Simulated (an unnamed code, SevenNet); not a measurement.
**Chalcopyrite CdSnP₂: equilibrium lattice constant a by level of theory**

No measured value is used here.

| level (code) | value (Å) |
|---|---|
| SevenNet-l3i5 | 5.986 |
| LDA (unnamed code) | 5.828 |
| PBE (unnamed code) | 5.979 |
| PBE+SOC (unnamed code) | 5.976 |
| PBE-D4 (unnamed code) | 5.904 |
| r²SCAN-D4 (unnamed code) | 5.911 |
| HSE06 (unnamed code) | 5.934 |

SevenNet-l3i5, LDA, PBE, PBE+SOC, PBE-D4, r²SCAN-D4, HSE06: the relaxation could not lower the start's symmetry, so the cell can be a saddle point above a distorted one. Cutoffs and k meshes differ between the levels. The unnamed code's density-functional and Hartree–Fock values are scalar-relativistic unless marked +SOC, with PAW data made under PBE.

Machine-learned potentials (SevenNet-l3i5) are trained on DFT data: a solid inside that data is no test of them.

The unnamed code is a first-principles code.
